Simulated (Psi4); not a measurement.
# SiH3O (SMILES O[SiH2]) at UCCSD(T)/pcseg-1

Aim: the vertical ionisation energy of SiH3O at UCCSD(T)/pcseg-1, from 2 runs. 

The results are computed with Psi4 1.11.

## 1. Starting point

The species is SiH3O (5 atoms), meant as a doublet with charge 0. As SMILES, `O[SiH2]`. Geometry: relaxed at GFN2-xTB. This is one conformer, not always the lowest.

Bond lengths: O1–Si2 1.639 Å, O1–H3 0.952 Å, Si2–H4 1.458 Å, Si2–H5 1.448 Å. Angles: O1–Si2–H4 110.9°, O1–Si2–H5 101.7°, Si2–O1–H3 122.7°, H4–Si2–H5 117.6°.

## 2. The energy at UCCSD(T)/pcseg-1

input.in reads:

```
memory 1600 mb

molecule {
  0 2
  O      0.557310    -0.433760     0.798460
  Si     0.001930     0.341950    -0.533940
  H      0.725690    -1.370660     0.814800
  H     -1.244820    -0.253580    -1.000760
  H     -0.040110     1.716040    -0.078560
}

set globals {
  basis     pcseg-1
  reference uhf
  scf_type  pk
}

result, w = energy('ccsd(t)', return_wfn=True)
```

Run with:

```sh
psi4 -n 1 input.in input.out
```

input.out:

```text
[...]
  Running in c1 symmetry.
[...]
  Nuclear repulsion =   58.013667488630723
[...]
  Multiplicity = 2
[...]
  Nalpha       = 13
  Nbeta        = 12
[...]
    Number of basis functions: 47
[...]
   @UHF iter   1:  -365.39553408652932   -6.02694e-01   9.31868e-03 DIIS/ADIIS
[...]
   @UHF iter  13:  -365.48370231421251   -1.53477e-12   5.82787e-09 DIIS
[...]
   @S^2 Observed:                7.528174835E-01
[...]
    Orbital Energies [Eh]
    ---------------------
    Alpha Occupied:
       1A    -68.775217     2A    -20.541254     3A     -6.143188
       4A     -4.264392     5A     -4.256222     6A     -4.254685
       7A     -1.354119     8A     -0.772793     9A     -0.642922
      10A     -0.566142    11A     -0.552906    12A     -0.483144
      13A     -0.318781
    Alpha Virtual:
      14A      0.104602    15A      0.163685    16A      0.190964
      17A      0.200623    18A      0.283471    19A      0.309800
      20A      0.331812    21A      0.476654    22A      0.632678
      23A      0.660967    24A      0.714825    25A      0.789822
[...]
  @UHF Final Energy:  -365.48370231421251
   => Energetics <=
    Nuclear Repulsion Energy =             58.0136674886307233
    One-Electron Energy =                -621.6271918657848801
    Two-Electron Energy =                 198.1298220629416278
    Total Energy =                       -365.4837023142125076
  UHF NO Occupations:
  HONO-2 :   11  A 1.9998138
  HONO-1 :   12  A 1.9988781
[...]
 Multipole Moments:
 ------------------------------------------------------------------------------------
     Multipole            Electronic (a.u.)      Nuclear  (a.u.)        Total (a.u.)
 ------------------------------------------------------------------------------------
 L = 1.  Multiply by 2.5417464519 to convert [e a0] to [Debye]
 Dipole X            :          0.9959505           -1.0292716           -0.0333210
 Dipole Y            :         -0.3922657           -0.0729633           -0.4652291
 Dipole Z            :         -0.2925298           -0.1087869           -0.4013167
 Magnitude           :                                                    0.6153076
[...]
      * MP2 total energy                      = -365.763864085271223
[...]
      * CCSD total energy                     = -365.783549390051348
[...]
      * CCSD(T) total energy                     = -365.789018362245542
[...]
```

It took 15 s on 1 thread of Intel Xeon 6975P-C (Granite Rapids), shared host; peak memory 0.24 GiB.

## 3. The singlet cation, same level

h3osi.py reads:

```python
import psi4

psi4.set_memory(1600000000)
psi4.set_num_threads(1)
psi4.set_output_file('run.log', False)

mol = psi4.geometry("""
1 1
O      0.557310    -0.433760     0.798460
Si     0.001930     0.341950    -0.533940
H      0.725690    -1.370660     0.814800
H     -1.244820    -0.253580    -1.000760
H     -0.040110     1.716040    -0.078560
""")

psi4.set_options(dict(reference='uhf', scf_type='pk'))

energy_value, wavefunction = psi4.energy("ccsd(t)/pcseg-1", molecule=mol, return_wfn=True)
print(f'ccsd(t)/pcseg-1 energy: {energy_value:.10f} Eh')
for k, v in sorted(psi4.core.scalar_variables().items()):
    print(f'{k:45s} {v:18.10f}')
```

Run with:

```sh
python h3osi.py
```

run.log:

```text
[...]
  Running in c1 symmetry.
[...]
  Nuclear repulsion =   58.013667488630723
[...]
  Multiplicity = 1
[...]
  Nalpha       = 12
  Nbeta        = 12
[...]
    Number of basis functions: 47
[...]
   @UHF iter   1:  -365.09497165207938   -3.02132e-01   9.19383e-03 ADIIS/DIIS
[...]
   @UHF iter  12:  -365.19139954122073   -5.11591e-13   2.53336e-09 DIIS
[...]
   @S^2 Observed:                1.421085472E-14
[...]
    Orbital Energies [Eh]
    ---------------------
    Alpha Occupied:
       1A    -69.112823     2A    -20.810759     3A     -6.473248
       4A     -4.588829     5A     -4.586703     6A     -4.585277
       7A     -1.606829     8A     -1.027737     9A     -0.895550
      10A     -0.814500    11A     -0.783620    12A     -0.740698
    Alpha Virtual:
      13A     -0.265355    14A     -0.112098    15A     -0.037293
      16A     -0.020606    17A      0.010029    18A      0.066999
      19A      0.078021    20A      0.108192    21A      0.220468
      22A      0.384819    23A      0.417785    24A      0.449083
      25A      0.509693    26A      0.664408    27A      0.698089
[...]
  @UHF Final Energy:  -365.19139954122073
   => Energetics <=
    Nuclear Repulsion Energy =             58.0136674886307233
    One-Electron Energy =                -614.3569891250625687
    Two-Electron Energy =                 191.1519220952110913
    Total Energy =                       -365.1913995412207328
  UHF NO Occupations:
  HONO-2 :   10  A 2.0000000
  HONO-1 :   11  A 2.0000000
[...]
 Multipole Moments:
 ------------------------------------------------------------------------------------
     Multipole            Electronic (a.u.)      Nuclear  (a.u.)        Total (a.u.)
 ------------------------------------------------------------------------------------
 L = 1.  Multiply by 2.5417464519 to convert [e a0] to [Debye]
 Dipole X            :          0.9257464           -1.0292716           -0.1035251
 Dipole Y            :         -0.0222733           -0.0729633           -0.0952366
 Dipole Z            :         -1.4122305           -0.1087869           -1.5210173
 Magnitude           :                                                    1.5275082
[...]
      * MP2 total energy                      = -365.475363926269551
[...]
      * CCSD total energy                     = -365.493537178537679
[...]
      * CCSD(T) total energy                     = -365.500492383978553
```

Run time: 15 s. Hardware: 1 thread of Intel Xeon 6975P-C (Granite Rapids), shared host; peak memory 0.24 GiB.

## 4. What came out

At UCCSD(T)/pcseg-1:

| quantity | value |
| --- | --- |
| doublet SiH3O: total energy | -365.78902 Eh |
| doublet SiH3O: HOMO energy (Hartree–Fock orbitals) (highest over α and β) | -8.67 eV |
| doublet SiH3O: LUMO energy (Hartree–Fock orbitals) (lowest over α and β) | 1.61 eV |
| doublet SiH3O: correlation energy | -305.3 mEh |
| doublet SiH3O: (T) correction | -5.47 mEh |
| doublet SiH3O: ⟨S²⟩ of the reference determinant | 0.753 |
| doublet SiH3O: T1 diagnostic | 0.014 |
| singlet cation: total energy | -365.50049 Eh |
| singlet cation: HOMO energy (Hartree–Fock orbitals) | -20.16 eV |
| singlet cation: LUMO energy (Hartree–Fock orbitals) | -7.22 eV |
| singlet cation: HOMO–LUMO gap (Hartree–Fock orbitals) | 12.93 eV |
| singlet cation: correlation energy | -309.1 mEh |
| singlet cation: (T) correction | -6.96 mEh |
| singlet cation: T1 diagnostic | 0.022 |
| vertical ionisation energy (to the singlet cation) | 7.851 eV |

In words: The vertical ionisation energy comes to 7.85 eV (758 kJ/mol). Only the singlet of the ionised species was computed; a triplet could lie lower. The triples (doublet SiH3O) make up 1.8 % of the correlation energy. The T1 diagnostic (singlet cation) of 0.022 is above the customary mark for such species, so a single reference may not serve. The triples (singlet cation) make up 2.3 % of the correlation energy.
